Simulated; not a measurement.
Reaction: C2H4Cl2 (SMILES CC(Cl)Cl) → CH3 (SMILES [CH3], doublet) + CHCl2 (SMILES Cl[CH]Cl, doublet) (the C-C bond breaks)
Each species at its own B3LYP-D3(BJ)/def2-TZVP minimum.

Quantity: bond dissociation energy (enthalpy at 298 K, B3LYP-D3(BJ) rigid-rotor harmonic-oscillator terms), in kJ/mol. UHF or UKS for unpaired electrons; spin-orbit terms are left out. CBS(X,Y): correlation extrapolated as X^-3, Hartree-Fock from the larger set. A bracket is a step between two methods taken in the basis named. The functionals are non-relativistic, so their misses hold any scalar relativity. Double hybrids freeze cores in their MP2 part. '+ core + X2C': CCSD(T) terms for core correlation (cc-pwCVTZ, 1s frozen past Ne) and scalar relativity (cc-pVTZ-DK).

CCSD(T)/CBS(cc-pV(T+d)Z,cc-pV(Q+d)Z) + [CCSDT(Q) - CCSD(T)]/cc-pV(D+d)Z + core + X2C gives 372.0 kJ/mol.

Q: What does PBE/def2-TZVPD give here, and how do the other levels compare?

A: PBE gives 349.0 kJ/mol, 23.0 kJ/mol below it. Differences of the others: r2SCAN/def2-TZVPD -41.9; B3LYP/def2-TZVPD -38.8; PBE0/def2-TZVPD -23.5; B2PLYP/def2-TZVPD -21.3; CCSD(T)/CBS(cc-pV(T+d)Z,cc-pV(Q+d)Z) + core + X2C 0.7 kJ/mol. Nearer than PBE: B2PLYP/def2-TZVPD, CCSD(T)/CBS(cc-pV(T+d)Z,cc-pV(Q+d)Z) + core + X2C.
